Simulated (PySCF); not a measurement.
# NEVPT2(3,3)/6-31G run of SiH3 (silyl radical)

Aim: the energy change on altering one bond length of SiH3 (silyl radical) at NEVPT2(3,3)/6-31G, from 2 runs. Input form: a Python script.

The results are computed with PySCF 2.14.0.

9 further runs of the same task are left out: 2 that didn't finish, 7 set aside as unsound or not needed.

## (1) Starting point

SiH3: 4 atoms, total charge 0, spin state doublet. As SMILES, `[SiH3]`. The shape is that of a PBE0-D4/def2-TZVP optimisation.

Bond lengths: Si1–H2 1.486 Å, Si1–H3 1.486 Å, Si1–H4 1.486 Å. Angles: H2–Si1–H3 111.2°, H2–Si1–H4 111.2°, H3–Si1–H4 111.2°.

## (2) A single-point energy at NEVPT2(3,3)/6-31G

calc.py

```python
import numpy
from pyscf import gto, scf, mp, mcscf, mrpt

mol = gto.M(
    atom='''
Si   0.293780  -0.026900  -0.164030
H    0.559150   0.665300   1.123900
H   -0.224040  -1.401650   0.060130
H   -0.628890   0.763250  -1.019990
''',
    spin=1,
    charge=0,
    verbose=4,
    max_memory=1860,
    basis='6-31g',
)

hf = mol.ROHF()
hf.conv_tol = 1e-10
hf.kernel()
if not hf.converged:
    hf = hf.newton().run(hf.mo_coeff, hf.mo_occ)

pt = mp.MP2(scf.addons.convert_to_uhf(hf)).run()
noons, natorbs = mcscf.addons.make_natural_orbitals(pt)
print('natural occupations', numpy.round(noons[:40], 4))
cas = mcscf.CASSCF(hf, 3, 3)
cas.fix_spin_(ss=0.75)
cas.natorb = True
cas.kernel(natorbs)
e_pt2 = mrpt.NEVPT(cas).kernel()
e_tot = cas.e_tot + e_pt2
print(f'total energy: {e_tot:.8f} hartree')
```

Launch:

```console
$ OMP_NUM_THREADS=1 python calc.py
```

Standard output:

```text
PySCF version 2.14.0

[INPUT] num. atoms = 4
[INPUT] num. electrons = 17
[INPUT] charge = 0
[INPUT] spin (= nelec alpha-beta = 2S) = 1
[INPUT] symmetry False subgroup None
[INPUT] Mole.unit = angstrom
[INPUT] Symbol           X                Y                Z      unit          X                Y                Z       unit  Magmom
[INPUT]  1 Si     0.293780000000  -0.026900000000  -0.164030000000 AA    0.555163740875  -0.050833632751  -0.309971776212 Bohr   0.0
[INPUT]  2 H      0.559150000000   0.665300000000   1.123900000000 AA    1.056640362551   1.257234790673   2.123863191399 Bohr   0.0
[INPUT]  3 H     -0.224040000000  -1.401650000000   0.060130000000 AA   -0.423374240948  -2.648734622497   0.113629231870 Bohr   0.0
[INPUT]  4 H     -0.628890000000   0.763250000000  -1.019990000000 AA   -1.188429862478   1.442333464574  -1.927501749795 Bohr   0.0

nuclear repulsion = 15.6032960131085
number of shells = 13
number of NR pGTOs = 58
number of NR cGTOs = 19
basis = 6-31g
ecp = {}

******** <class 'pyscf.scf.rohf.ROHF'> ********
method = ROHF
initial guess = minao
damping factor = 0
level_shift factor = 0
DIIS = <class 'pyscf.scf.diis.CDIIS'>
diis_start_cycle = 1
diis_space = 8
diis_damp = 0
SCF conv_tol = 1e-10
SCF conv_tol_grad = None
SCF max_cycles = 50
direct_scf = True
direct_scf_tol = 1e-13
num. doubly occ = 8  num. singly occ = 1
Set gradient conv threshold to 1e-05
init E= -290.239369364497
  HOMO = -0.12055359980721  LUMO = 0.15261018617221  gap/eV = 7.43317
cycle= 1 E= -290.552703542414  delta_E= -0.313  |g|= 0.12  |ddm|= 1.07
  HOMO = -0.160681222958349  LUMO = 0.16402262588316  gap/eV = 8.83564
cycle= 2 E= -290.565221636962  delta_E= -0.0125  |g|= 0.0275  |ddm|= 0.255
  HOMO = -0.138588605236422  LUMO = 0.175393855495809  gap/eV = 8.54390
cycle= 3 E= -290.565922180789  delta_E= -0.000701  |g|= 0.00581  |ddm|= 0.0699
  HOMO = -0.142149055755997  LUMO = 0.174671363789181  gap/eV = 8.62112
cycle= 4 E= -290.565961731542  delta_E= -3.96e-05  |g|= 0.000817  |ddm|= 0.024
  HOMO = -0.142102635283194  LUMO = 0.174642071431952  gap/eV = 8.61906
cycle= 5 E= -290.565962765128  delta_E= -1.03e-06  |g|= 0.000112  |ddm|= 0.00319
  HOMO = -0.142114898064053  LUMO = 0.174650126003968  gap/eV = 8.61962
cycle= 6 E= -290.565962791405  delta_E= -2.63e-08  |g|= 2.12e-05  |ddm|= 0.000578
  HOMO = -0.142103275135907  LUMO = 0.174653837704627  gap/eV = 8.61940
cycle= 7 E= -290.565962792035  delta_E= -6.29e-10  |g|= 2.54e-06  |ddm|= 8.09e-05
  HOMO = -0.142103859309567  LUMO = 0.174653724665308  gap/eV = 8.61941
cycle= 8 E= -290.565962792044  delta_E= -9.32e-12  |g|= 2.61e-07  |ddm|= 1.06e-05
  HOMO = -0.142103735734098  LUMO = 0.174653760045514  gap/eV = 8.61941
Extra cycle  E= -290.565962792044  delta_E= -5.68e-14  |g|= 7.22e-08  |ddm|= 5.89e-07
converged SCF energy = -290.565962792044

******** <class 'pyscf.mp.ump2.UMP2'> ********
nocc = (np.int64(9), np.int64(8)), nmo = (19, 19)
E(UMP2) = -290.618259655274  E_corr = -0.0522968632298092
E(SCS-UMP2) = -290.62451895332  E_corr = -0.0585561612754414
E_corr(same-spin) = -0.00484623992345728
E_corr(oppo-spin) = -0.0474506233063519
natural occupations [2.0000e+00 1.9999e+00 1.9998e+00 1.9998e+00 1.9998e+00 1.9885e+00
 1.9830e+00 1.9830e+00 9.9770e-01 1.3400e-02 1.0800e-02 1.0800e-02
 3.2000e-03 3.2000e-03 2.8000e-03 2.4000e-03 7.0000e-04 7.0000e-04
 6.0000e-04]

******** <class 'pyscf.mcscf.mc1step.CASSCF'> ********
CAS (2e+1e, 3o), ncore = 7, nvir = 9
max_cycle_macro = 50
max_cycle_micro = 4
conv_tol = 1e-07
conv_tol_grad = None
orbital rotation max_stepsize = 0.02
orbital rotation threshold for CI restart = 0.01
augmented hessian ah_max_cycle = 30
augmented hessian ah_conv_tol = 1e-12
augmented hessian ah_linear dependence = 1e-14
augmented hessian ah_level shift = 1e-08
augmented hessian ah_start_tol = 2.5
augmented hessian ah_start_cycle = 3
augmented hessian ah_grad_trust_region = 3
kf_trust_region = 3
kf_interval = 4
ci_response_space = 4
ci_grad_trust_region = 3
with_dep4 0
natorb = True
canonicalization = True
sorting_mo_energy = False
ao2mo_level = 2
internal_rotation = False
******** <class 'pyscf.fci.addons.SpinPenaltyFCISolver'> ********
max. cycles = 50
conv_tol = 1e-08
davidson only = True
linear dependence = 1e-12
level shift = 0.001
max iter space = 12
nroots = 1
pspace_size = 400
spin = None
CASCI E = -290.569059891974  S^2 = 0.7500000
Set conv_tol_grad to 0.000316228
macro iter   1 ( 21 JK    4 micro), CASSCF E = -290.574064505985  dE = -5.00461401e-03  S^2 = 0.7500000
               |grad[o]|=0.0101  |grad[c]|=0.0128  |ddm|=0.0204  |maxRot[o]|=0.314
macro iter   2 ( 21 JK    4 micro), CASSCF E = -290.580229523310  dE = -6.16501732e-03  S^2 = 0.7500000
               |grad[o]|=0.0153  |grad[c]|=0.014  |ddm|=0.0114  |maxRot[o]|=0.314
macro iter   3 ( 17 JK    4 micro), CASSCF E = -290.581565381764  dE = -1.33585845e-03  S^2 = 0.7500000
               |grad[o]|=0.00948  |grad[c]|=0.00279  |ddm|=0.00564  |maxRot[o]|=0.194
macro iter   4 (  8 JK    3 micro), CASSCF E = -290.581567755180  dE = -2.37341635e-06  S^2 = 0.7500000
               |grad[o]|=0.000632  |grad[c]|=2.75e-05  |ddm|=0.000374  |maxRot[o]|=0.00529
macro iter   5 (  1 JK    1 micro), CASSCF E = -290.581567755190  dE = -9.20863386e-12  S^2 = 0.7500000
               |grad[o]|=2.59e-05  |grad[c]|=2.5e-06  |ddm|=4.14e-06  |maxRot[o]|=    0
1-step CASSCF converged in   5 macro ( 68 JK  16 micro) steps
CASSCF canonicalization
Natural occ [1.97628266 1.00033771 0.02337963]
Natural orbital (expansion on meta-Lowdin AOs) in CAS space
               #1        #2        #3
0 Si 1s         -0.00013   0.00000   0.00021
0 Si 2s          0.00381   0.00475   0.00171
0 Si 3s          0.32134   0.36164   0.38539
0 Si 4s         -0.02503   0.04835   0.03666
0 Si 2px        -0.00150  -0.00120  -0.00005
0 Si 2py        -0.00320   0.00010  -0.00039
0 Si 2pz        -0.00584   0.00065  -0.00076
0 Si 3px         0.21465   0.79249   0.04348
0 Si 3py         0.27673  -0.07378   0.27757
0 Si 3pz         0.47390  -0.44493   0.54000
0 Si 4px        -0.02767   0.01608  -0.04136
0 Si 4py        -0.03808  -0.00186  -0.02011
0 Si 4pz        -0.06593  -0.00975  -0.02477
1 H 1s           0.72088  -0.10700  -0.66643
1 H 2s          -0.01837  -0.00581   0.15185
2 H 1s          -0.10514  -0.10820  -0.06904
2 H 2s          -0.00986  -0.00893  -0.00867
3 H 1s          -0.10492  -0.10818  -0.06906
3 H 2s          -0.00986  -0.00893  -0.00869
<CAS-nat-orb|mo-hf>  8      6        0.44241470
<CAS-nat-orb|mo-hf>  8      8        0.89274329
<CAS-nat-orb|mo-hf>  9      9        0.99998260
<CAS-nat-orb|mo-hf>  10     10      -0.52190799
<CAS-nat-orb|mo-hf>  10     12       0.55587294
<CAS-nat-orb|mo-hf>  10     18       0.41465238
CASSCF energy = -290.581567755190
CASCI E = -290.581567755190  E(CI) = -2.53700879424474  S^2 = 0.7500000

******** <class 'pyscf.mrpt.nevpt2.NEVPT'> ********
NEVPT2 (2e+1e, 3o), ncore = 7, nvir = 9
root = 0
Natural occ [1.97628266 1.00033771 0.02337963]
Natural orbital (expansion on meta-Lowdin AOs) in CAS space
               #1        #2        #3
0 Si 1s         -0.00013   0.00000   0.00021
0 Si 2s          0.00381   0.00475   0.00171
0 Si 3s          0.32134   0.36164   0.38539
0 Si 4s         -0.02503   0.04835   0.03666
0 Si 2px        -0.00150  -0.00120  -0.00005
0 Si 2py        -0.00320   0.00010  -0.00039
0 Si 2pz        -0.00584   0.00065  -0.00076
0 Si 3px         0.21465   0.79249   0.04348
0 Si 3py         0.27673  -0.07378   0.27757
0 Si 3pz         0.47390  -0.44493   0.54000
0 Si 4px        -0.02767   0.01608  -0.04136
0 Si 4py        -0.03808  -0.00186  -0.02011
0 Si 4pz        -0.06593  -0.00975  -0.02477
1 H 1s           0.72088  -0.10700  -0.66643
1 H 2s          -0.01837  -0.00581   0.15185
2 H 1s          -0.10514  -0.10820  -0.06904
2 H 2s          -0.00986  -0.00893  -0.00867
3 H 1s          -0.10492  -0.10818  -0.06906
3 H 2s          -0.00986  -0.00893  -0.00869
<CAS-nat-orb|mo-hf>  8      6        0.44241470
<CAS-nat-orb|mo-hf>  8      8        0.89274329
<CAS-nat-orb|mo-hf>  9      9        0.99998260
<CAS-nat-orb|mo-hf>  10     10      -0.52190799
<CAS-nat-orb|mo-hf>  10     12       0.55587294
<CAS-nat-orb|mo-hf>  10     18       0.41465238
Sr    (-1)',   E = -0.00083086035554
Si    (+1)',   E = -0.00010807539724
Sijrs (0)  ,   E = -0.02413404440831
Sijr  (+1) ,   E = -0.00320636811690
Srsi  (-1) ,   E = -0.00672902649061
Srs   (-2) ,   E = -0.00251384436499
Sij   (+2) ,   E = -0.00036073616845
Sir   (0)' ,   E = -0.00306396317824
Nevpt2 Energy = -0.040946918480278
total energy: -290.62251467 hartree
```

Wall time 1.2 s (1 thread of Arm Neoverse V1, shared host); peak memory 0.12 GiB.

## (3) The distorted shape

run.py

```python
import numpy
from pyscf import gto, scf, mp, mcscf, mrpt

mol = gto.M(
    atom='''
Si       0.755137      -0.421994       0.263970
H        1.020507       0.270206       1.551900
H        0.237317      -1.796744       0.488130
H       -0.628890       0.763250      -1.019990
''',
    charge=0,
    max_memory=1860,
    verbose=3,
    spin=1,
    basis='6-31g',
)

mf = mol.ROHF()
mf.conv_tol = 1e-10
mf.kernel()
if not mf.converged:
    mf = mf.newton().run(mf.mo_coeff, mf.mo_occ)

pt = mp.MP2(scf.addons.convert_to_uhf(mf)).run()
noons, natorbs = mcscf.addons.make_natural_orbitals(pt)
print('natural occupations', numpy.round(noons[:40], 4))
cas = mcscf.CASSCF(mf, 3, 3)
cas.fix_spin_(ss=0.75)
cas.natorb = True
cas.kernel(natorbs)
e_pt2 = mrpt.NEVPT(cas).kernel()
etot = cas.e_tot + e_pt2
print('E(%s) = %.9f' % ('NEVPT2', etot))
```

Launch:

```console
$ OMP_NUM_THREADS=1 python run.py
```

Standard output:

```text
converged SCF energy = -290.49142521316
E(UMP2) = -290.551219264891  E_corr = -0.059794051731785
E(SCS-UMP2) = -290.558750625765  E_corr = -0.0673254126049019
natural occupations [2.0000e+00 1.9999e+00 1.9998e+00 1.9998e+00 1.9998e+00 1.9870e+00
 1.9822e+00 1.9636e+00 9.9800e-01 3.2800e-02 1.2400e-02 1.1100e-02
 3.3000e-03 3.3000e-03 2.7000e-03 2.2000e-03 8.0000e-04 7.0000e-04
 6.0000e-04]
CASSCF energy = -290.525531669759
CASCI E = -290.525531669759  E(CI) = -2.11411850026337  S^2 = 0.7500000
Sr    (-1)',   E = -0.00098072914549
Si    (+1)',   E = -0.00009687617083
Sijrs (0)  ,   E = -0.02373574613562
Sijr  (+1) ,   E = -0.00381780278897
Srsi  (-1) ,   E = -0.00682511946073
Srs   (-2) ,   E = -0.00157156134002
Sij   (+2) ,   E = -0.00046403029226
Sir   (0)' ,   E = -0.00360383538901
Nevpt2 Energy = -0.041095700722916
E(NEVPT2) = -290.566627370
```

It took 0.99 s on 1 thread of Arm Neoverse V1, shared host; peak memory 0.12 GiB.

## (4) Results

Level: NEVPT2(3,3)/6-31G.

```
                                                          quantity          value
                                         first shape: total energy  -290.62251 Eh
                 first shape: dipole moment (Hartree–Fock density)         0.22 D
                                     distorted shape: total energy  -290.56663 Eh
             distorted shape: dipole moment (Hartree–Fock density)         1.57 D
energy change with the Si1–H4 bond stretched from 1.486 to 2.229 Å       1.521 eV
```

**Reading.** With the Si1–H4 bond stretched from 1.486 to 2.229 Å the energy rises by 1.52 eV (147 kJ/mol). The first shape isn't relaxed at this level, so the change isn't measured from a minimum. Mulliken charges (first shape) of the mean-field density run from -0.17 on H2 to +0.52 on Si1.
